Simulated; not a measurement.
Coupled-cluster diagnostics for the cluster C4⁺.

Geometry of the doublet (r2SCAN-D4/def2-TZVP):

```xyz
4

C     0.618    1.778   -0.236
C    -0.213   -0.612    0.081
C     0.221    0.618   -0.081
C    -0.625   -1.784    0.236
```

Correlated methods freeze 4 core orbitals. Another isomer (doublet) lies 0.74 eV lower at PBE0-D4/def2-TZVP; other spin states weren't run for this one.

(1) Estimate the CCSD(T) correlation energy, the shares of MP2 and (T), T1 and the reference's ⟨S²⟩ for: charge 1, doublet, own geometry in def2-TZVPP; and the rough time on 4 threads of Arm Neoverse V1 on a shared host.

## Answers

(1) 
| state | basis | correlation (eV) | MP2 share (%) | (T) share (%) | T1 | ⟨S²⟩ (pure) | wall time | remarks |
| --- | --- | --- | --- | --- | --- | --- | --- | --- |
| charge 1, doublet, own geometry | def2-TZVPP | -13.884 | 80.8 | 6.7 | 0.069 | 2.08 (0.75) | 21 s | large T1, spin-contaminated |
Customary marks for T1 are 0.02 (closed shells), 0.045 (open shells) and about 0.05 (3d metals). T1 exceeds 0.02 in 1 of 1 rows and 0.045 in 1; the higher it lies, the less the single-reference result can be trusted.
